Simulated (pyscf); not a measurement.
Elementary routes open to H₂N–SiH: (SMILES N[SiH]) [singlet] + H₂O (SMILES O) in the gas phase (singlet surface):
A. NH₃ (SMILES N) + HO–SiH: (SMILES O[SiH]) [singlet] (N–Si, H–O broken; H–N, O–Si formed)
B. H₂N–SiH=O (SMILES N[SiH]=O) + H₂ (SMILES [H][H]) (H–O, H–O broken; O–Si, H–H formed)
C. HN=Si: (SMILES N=[Si]) [singlet] + H₂O (SMILES O) + H₂ (SMILES [H][H]) (H–N, H–Si, H–O broken; H–O, H–H formed)

Optimised with ωB97X-D3(BJ)/def2-SVP in PySCF.

Task: Rank the routes by free-energy barrier at 1200 K, lowest first, for ωB97M-D3(BJ)/def2-TZVP energies (ideal gas, 1 atm, RRHO with modes under 100 cm⁻¹ raised to 100, one conformer, R ln 2 for chiral ones without a mode under 150 cm⁻¹).

Result: A (42.5 kcal/mol), C (75.1 kcal/mol), B (95.1 kcal/mol)

Route A is the fastest of these, ahead of the next by 32.5 kcal/mol. The most stable products are those of B (ΔG = -19.5 kcal/mol), whose barrier is 52.5 kcal/mol higher: the kinetic and the thermodynamic product differ. At 298 K A is still the fastest. A: On the reactant side the descent ends in an adduct with a O–Si contact, 7.8 kcal/mol under the separated species and 6.3 kcal/mol under the saddle at ωB97X-D3(BJ)/def2-TZVP. On the product side the descent ends in an adduct with a N–Si contact, 21.5 kcal/mol under the separated species and 23.3 kcal/mol under the saddle at ωB97X-D3(BJ)/def2-TZVP. B: On the reactant side the descent ends in a complex (not fully relaxed), 7.4 kcal/mol under the separated species and 72.7 kcal/mol under the saddle at ωB97X-D3(BJ)/def2-TZVP. C: On the reactant side the descent ends in a complex, 5.4 kcal/mol under the separated species and 44.8 kcal/mol under the saddle at ωB97X-D3(BJ)/def2-TZVP. On the product side the descent ends in a complex (not fully relaxed), 5.5 kcal/mol under the separated species and 21.2 kcal/mol under the saddle at ωB97X-D3(BJ)/def2-TZVP. Only these routes are compared; each barrier is that of the saddle found, and lower ones may exist. A restricted solution here is unstable towards spin polarisation, so biradical character is likely and single-reference numbers are less safe.
